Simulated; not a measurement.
Rock-salt MgSe was calculated with PBE-D4 (PAW).

Settings: plane-wave cutoff 520 eV, 10×10×10 k mesh, Fermi–Dirac smearing 0.01 eV, scalar-relativistic PAW data made under PBE.

Cell (relaxed at this level):

```xyz
2
Lattice="0.0000 2.7211 2.7211 2.7211 0.0000 2.7211 2.7211 2.7211 0.0000" Properties=species:S:1:pos:R:3 pbc="T T T"
Mg     0.0000     0.0000     0.0000
Se     2.7211     2.7211     2.7211
```

Q: Predict the band gap, smallest direct gap on the k points sampled and width of the whole s-p valence band.

A: 
* **band gap**: 1.83 eV (indirect)
* **smallest direct gap on the k points sampled**: 2.64 eV
* **width of the whole s-p valence band**: 12.97 eV

Spin–orbit coupling is not included.

The computed numbers hold no vibrational or temperature effects.
